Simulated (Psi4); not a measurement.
# LiO (lithium oxide): UMP2/jun-cc-pVTZ (density fitting, density fitting for correlation, sweep point 8)

Aim: the energy change on altering one bond length of LiO (lithium oxide) at UMP2/jun-cc-pVTZ (density fitting, density fitting for correlation, sweep point 8), from 2 runs. 

The results are computed with Psi4 1.11.

### Step 1. The system as given

LiO: 2 atoms, total charge 0, spin state doublet. As SMILES, `[Li][O]`. The shape comes from GFN2-xTB, which is rough for such elements, and wasn't checked as a minimum.

Bond lengths: Li1–O2 1.566 Å.

### Step 2. The energy at UMP2/jun-cc-pVTZ (density fitting, density fitting for correlation, sweep point 8)

job.dat

```
memory 1600 mb

molecule molecule1 {
  0 2
  Li     0.000000     0.000000     0.000000
  O      0.000000     0.000000     1.565800
  units angstrom
  symmetry c1
}

set basis jun-cc-pVTZ
set reference uhf
set puream true
set scf_type df
set num_frozen_docc 1
set maxiter 100

e, wfn = energy('mp2', return_wfn=True)
```

The run is started by

```
$ psi4 job.dat job.out -n 1
```

job.out:

```text
Psi4 1.11 release

   => Loading Basis Set <=

    Name: JUN-CC-PVTZ
    Role: ORBITAL
    Keyword: BASIS

         ---------------------------------------------------------
                                   SCF
                              UHF Reference
                        1 Threads,   1525 MiB Core
         ---------------------------------------------------------

  ==> Geometry <==

    Molecular point group: c1
    Full point group: C_inf_v

    Geometry (in Angstrom), charge = 0, multiplicity = 2:

       Center              X                  Y                   Z               Mass
    ------------   -----------------  -----------------  -----------------  -----------------
         LI           0.000000000000     0.000000000000    -1.088389313724     7.016003436600
         O            0.000000000000     0.000000000000     0.477410686276    15.994914619570

  Running in c1 symmetry.

  Rotational constants: A = ************  B =      1.40989  C =      1.40989 [cm^-1]
  Rotational constants: A = ************  B =  42267.52795  C =  42267.52795 [MHz]
  Nuclear repulsion =    8.111031457453059

  Charge       = 0
  Multiplicity = 2
  Electrons    = 11
  Nalpha       = 6
  Nbeta        = 5

  ==> Algorithm <==

[... 72 lines left out ...]
   @DF-UHF iter SAD:   -81.29748195508077   -8.12975e+01   0.00000e+00
[... 2 lines left out ...]
   @DF-UHF iter   3:   -82.30678555494735   -2.03273e-02   2.56896e-04 DIIS/ADIIS
[... 2 lines left out ...]
   @DF-UHF iter   6:   -82.30731642951518   -3.44971e-05   1.73124e-05 DIIS
[... 2 lines left out ...]
   @DF-UHF iter   9:   -82.30732195582475   -2.01119e-08   2.81433e-07 DIIS
[... 2 lines left out ...]
   @DF-UHF iter  12:   -82.30732195669566   -6.70752e-12   4.23845e-09 DIIS
[... 5 lines left out ...]
   @S^2 Expected:                7.500000000E-01
[... 2 lines left out ...]
   @S   Observed:                5.000000000E-01
[... 42 lines left out ...]
    Nuclear Repulsion Energy =              8.1110314574530591
[... 2 lines left out ...]
    Total Energy =                        -82.3073219566956595
[... 25 lines left out ...]
 Dipole Z            :         -3.5441696            1.0471304           -2.4970392
[... 21 lines left out ...]
	 --------------------------------------------------------

	 --------------------------------------------------------
	                 NBF =    78, NAUX =   198
	 --------------------------------------------------------
	   CLASS    FOCC     OCC    AOCC    AVIR     VIR    FVIR
	   ALPHA       1       6       5      72      72       0
	    BETA       1       5       4      73      73       0
	 --------------------------------------------------------

	-----------------------------------------------------------
	 ==================> DF-MP2 Energies <====================
	-----------------------------------------------------------
	 Reference Energy          =     -82.3073219566956595 [Eh]
	 Singles Energy            =      -0.0000000000000000 [Eh]
	 Same-Spin Energy          =      -0.0516848627196134 [Eh]
	 Opposite-Spin Energy      =      -0.1696521594529347 [Eh]
	 Correlation Energy        =      -0.2213370221725480 [Eh]
	 Total Energy              =     -82.5286589788682079 [Eh]
	-----------------------------------------------------------
	 ================> DF-SCS-MP2 Energies <==================
	-----------------------------------------------------------
	 SCS Same-Spin Scale       =       0.3333333333333333 [-]
	 SCS Opposite-Spin Scale   =       1.2000000000000000 [-]
	 SCS Same-Spin Energy      =      -0.0172282875732045 [Eh]
	 SCS Opposite-Spin Energy  =      -0.2035825913435216 [Eh]
	 SCS Correlation Energy    =      -0.2208108789167261 [Eh]
	 SCS Total Energy          =     -82.5281328356123822 [Eh]
	-----------------------------------------------------------

	total time  =          0 seconds =       0.00 minutes

    Psi4 run time: 0:00:01.58
```

Wall time 2.9 s (1 thread of Intel Xeon Platinum 8259CL at 2.50GHz (Skylake/Cascade Lake), shared host); peak memory 0.26 GiB.

### Step 3. The distorted shape

job.in

```
memory 1.6 GB

molecule m {
  0 2
  Li     0.000000     0.000000    -0.313200
  O      0.000000     0.000000     1.565800
  symmetry c1
}

set {
  basis jun-cc-pVTZ
  reference uhf
  puream true
  scf_type df
  num_frozen_docc 1
  maxiter 100
}

E, wfn = energy('mp2', return_wfn=True)
print_variables()
```

The run is started by

```
$ psi4 job.in job.out -n 1
```

job.out:

```text
Psi4 1.11 release

   => Loading Basis Set <=

    Name: JUN-CC-PVTZ
    Role: ORBITAL
    Keyword: BASIS

         ---------------------------------------------------------
                                   SCF
                              UHF Reference
                        1 Threads,   1525 MiB Core
         ---------------------------------------------------------

  ==> Geometry <==

    Molecular point group: c1
    Full point group: C_inf_v

    Geometry (in Angstrom), charge = 0, multiplicity = 2:

       Center              X                  Y                   Z               Mass
    ------------   -----------------  -----------------  -----------------  -----------------
         LI           0.000000000000     0.000000000000    -1.306094980514     7.016003436600
         O            0.000000000000     0.000000000000     0.572905019486    15.994914619570

  Running in c1 symmetry.

  Rotational constants: A = ************  B =      0.97905  C =      0.97905 [cm^-1]
  Rotational constants: A = ************  B =  29351.20027  C =  29351.20027 [MHz]
  Nuclear repulsion =    6.759048992059605

  Charge       = 0
  Multiplicity = 2
  Electrons    = 11
  Nalpha       = 6
  Nbeta        = 5

  ==> Algorithm <==

[... 74 lines left out ...]
   @DF-UHF iter   2:   -82.28116094269562   -4.49292e-02   3.36042e-03 ADIIS/DIIS
[... 3 lines left out ...]
   @DF-UHF iter   6:   -82.30442037341659   -5.72210e-05   2.40849e-05 DIIS
[... 3 lines left out ...]
   @DF-UHF iter  10:   -82.30443252898546   -1.36031e-09   1.19245e-07 DIIS
[... 6 lines left out ...]
   @Spin Contamination Metric:   1.145995637E-02
[... 3 lines left out ...]
   @S   Observed:                5.000000000E-01
[... 43 lines left out ...]
    One-Electron Energy =                -128.1503986361504133
[... 26 lines left out ...]
 Dipole Y            :         -0.0000000            0.0000000           -0.0000000
[... 37 lines left out ...]
	 Same-Spin Energy          =      -0.0525420756201129 [Eh]
[... 8 lines left out ...]
	 SCS Same-Spin Energy      =      -0.0175140252067043 [Eh]
[... 13 lines left out ...]
  "CUSTOM SCS-MP2 TOTAL ENERGY"          =>     -82.527447192477
[... 19 lines left out ...]
  "SCS-MP2 TOTAL ENERGY"                 =>     -82.527447192477
[... 2 lines left out ...]
  Array Variable Map:
  ----------------------------------------------------------------------------
  "CURRENT DIPOLE"                       =>      -0.000000000000 ... -2.991687514221 1 by 3
  "SCF DIPOLE"                           =>      -0.000000000000 ... -2.991687514221 1 by 3
  "SCF TOTAL ENERGIES"                   =>     -81.268536305535 ... -82.304432529163 1 by 13

    Psi4 run time: 0:00:01.23
```

It took 2.6 s on 1 thread of Intel Xeon Platinum 8259CL at 2.50GHz (Skylake/Cascade Lake), shared host; peak memory 0.26 GiB.

### Step 4. Summary of results

At UMP2/jun-cc-pVTZ (density fitting, density fitting for correlation, sweep point 8), 1 core orbital frozen:

| quantity | value |
| --- | --- |
| first shape: total energy | -82.52866 Eh |
| first shape: HOMO energy (Hartree–Fock orbitals) (highest over α and β) | -9.84 eV |
| first shape: LUMO energy (Hartree–Fock orbitals) (lowest over α and β) | -0.25 eV |
| first shape: correlation energy (1 core orbital frozen) | -221.3 mEh |
| first shape: ⟨S²⟩ | 0.758 |
| distorted shape: total energy | -82.52823 Eh |
| distorted shape: HOMO energy (Hartree–Fock orbitals) (highest over α and β) | -9.15 eV |
| distorted shape: LUMO energy (Hartree–Fock orbitals) (lowest over α and β) | -0.43 eV |
| distorted shape: correlation energy (1 core orbital frozen) | -223.8 mEh |
| distorted shape: ⟨S²⟩ | 0.761 |
| energy change with the Li1–O2 bond stretched from 1.566 to 1.879 Å | 0.012 eV |

With the Li1–O2 bond stretched from 1.566 to 1.879 Å the energy rises by 0.01 eV (0.3 kcal/mol). The first shape isn't relaxed at this level, so the change isn't measured from a minimum.
